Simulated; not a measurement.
Reactions of C4H6S, SMILES `C1=CSCC1`.

Computed with an electronic-structure code on PBE0-D4/def2-TZVP structures; ΔE is electronic, products minus reactants. CCSD(T)/CBS adds triple-zeta CCSD(T) − MP2 to the extrapolated MP2 energy (def2 sets, frozen cores). This one scheme is used for every species, atoms too. Functionals use def2-TZVPP. No spin–orbit coupling; open shells (•) take unrestricted orbitals. Spin–orbit coupling would lower the free atoms: a little for C, S. One conformer a species, not always the lowest.

| reaction | CCSD(T)/CBS(def2) (kJ/mol) |
| --- | --- |
| `C1=CSCC1` → `C#CCCS` | 130 |
| `C1=CSCC1` → `CC1C=CS1` | ? |
| `C1=CSCC1` → `CCC1=CS1` | 184 |
| `C1=CSCC1` → 4 C• + 6 H• + S• | 4544 |

Task: Fill in the missing values. (An estimate is asked.)

Result: Computed: `C1=CSCC1` → `CC1C=CS1`: +74.3 kJ/mol.

Largest T1 diagnostic: 0.012, for `CC1C=CS1`.

Wall times of runs on species here: PBE0-D4/def2-TZVP vibrational analysis (2 runs), 2.4 to 2.5 min each. They ran on 4 threads (processor not recorded). Development build of the program.
